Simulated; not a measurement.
Input file for the program: U-CCSD(T)/cc-pVTZ on CH2 (SMILES [CH2]), 2S+1 = 3, a point of a bond scan (R = 2.156 Å).

Input:
```yaml
crystal:
  periodic: [false, false, false]
  atoms:
    - {symbol: C, position_ang: [-0.00036081, 0.10309191, 0.00000000]}
    - {symbol: H, position_ang: [-1.99001097, -0.72861697, 0.00000000]}
    - {symbol: H, position_ang: [0.99735074, -0.30578891, 0.00000000]}
basis:
  gaussian:
    orbitals: cc-pVTZ
magnetization: {spin_polarized: true, initial_magnetization: 2}
correlation: {method: ccsd_t, electrons: outside_noble_gas}
scf: {omitted_lower_state_checks: [cluster_reference]}
```

Task: Give the final energy of this run.

Result: -38.9228 hartree (reference determinant -38.7984, T1 diagnostic 0.102). Its determinant has ⟨S²⟩ = 2.82, a mixture of spin states.
